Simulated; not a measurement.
## 1T (CdI2-type) TiS2

Calculation: r²SCAN-D4 (plane waves, PAW).

Cell: relaxed at this level.

```json
{
  "interlayer_binding_energy": "17.4 meV/Å²",
  "layer_repeat_distance": "5.790 Å",
  "gap_between_the_layers": "2.984 Å"
}
```

Computed values are for the static lattice.

The result took roughly 2.5 core-minutes.
